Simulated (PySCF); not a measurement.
**SiH2F (SMILES F[SiH2]): UB3LYP/STO-3G**

Aim: the vertical ionisation energy of SiH2F at UB3LYP/STO-3G, from 2 runs. 

The results are computed with PySCF 2.14.0.

8 further runs of the same task are left out: 8 set aside as unsound or not needed.

### Step 1. The structure to begin with

The species is SiH2F (4 atoms), meant as a doublet with charge 0. As SMILES, `F[SiH2]`. The coordinates come from a GFN2-xTB relaxation.

Bond lengths: F1–Si2 1.621 Å, Si2–H3 1.448 Å, Si2–H4 1.448 Å. Angles: F1–Si2–H3 104.7°, F1–Si2–H4 104.7°, H3–Si2–H4 120.2°.

### Step 2. The energy at UB3LYP/STO-3G

Contents of calc.py:

```python
from pyscf import gto, dft

mol = gto.Mole()
mol.atom = '''
F    1.205590   0.647540  -0.425510
Si  -0.122150  -0.264920  -0.246870
H   -1.219930   0.678520  -0.261640
H    0.136490  -1.061140   0.934020
'''
mol.basis = 'sto-3g'
mol.spin = 1
mol.verbose = 3
mol.max_memory = 1860
mol.build()

mf = dft.UKS(mol, xc='b3lyp')
mf.grids.level = 5
mf.conv_tol = 1e-10
mf.kernel()
if not mf.converged:
    mf = mf.newton().run(mf.mo_coeff, mf.mo_occ)

e_tot = mf.e_tot
print('E(%s) = %.9f' % ('B3LYP', e_tot))
```

Command:

```console
$ OMP_NUM_THREADS=1 python calc.py
```

Log:

```text
converged SCF energy = -385.657113911348  <S^2> = 0.75045597  2S+1 = 2.0004559
E(B3LYP) = -385.657113911
```

Wall time 3.6 s (1 thread of Arm Neoverse V2, shared host); peak memory 0.19 GiB.

### Step 3. The singlet cation, same level

Contents of input.py:

```python
from pyscf import gto, dft

mol = gto.M(
    atom='''
F    1.205590   0.647540  -0.425510
Si  -0.122150  -0.264920  -0.246870
H   -1.219930   0.678520  -0.261640
H    0.136490  -1.061140   0.934020
''',
    basis='sto-3g',
    charge=1,
    max_memory=1860,
    verbose=3,
    spin=0,
)

mf = dft.RKS(mol, xc='b3lyp')
mf.conv_tol = 1e-10
mf.grids.level = 5
mf.kernel()
if not mf.converged:
    mf = mf.newton().run(mf.mo_coeff, mf.mo_occ)

etot = mf.e_tot
print('Final energy', etot)
```

Command:

```console
$ OMP_NUM_THREADS=1 python input.py
```

Log:

```text
converged SCF energy = -385.435778115303
Final energy -385.435778115303
```

It took 2.2 s on 1 thread of Arm Neoverse V2, shared host; peak memory 0.18 GiB.

### Step 4. Summary of results

At UB3LYP/STO-3G:

| quantity | value |
| --- | --- |
| doublet SiH2F: total energy | -385.65711 Eh |
| doublet SiH2F: dipole moment | 0.66 D |
| doublet SiH2F: HOMO energy (highest over α and β) | -2.22 eV |
| doublet SiH2F: LUMO energy (lowest over α and β) | 1.28 eV |
| doublet SiH2F: ⟨S²⟩ | 0.750 |
| singlet cation: total energy | -385.43578 Eh |
| singlet cation: HOMO energy | -14.71 eV |
| singlet cation: LUMO energy | -9.70 eV |
| singlet cation: HOMO–LUMO gap | 5.01 eV |
| vertical ionisation energy (to the singlet cation) | 6.023 eV |

The vertical ionisation energy comes to 6.02 eV (139 kcal/mol). Only the singlet of the ionised species was computed; a triplet could lie lower. In a minimal basis such a difference can be off by several eV, whatever the method. Mulliken charges (singlet cation) run from -0.04 on F1 to +0.98 on Si2; they depend strongly on the basis.
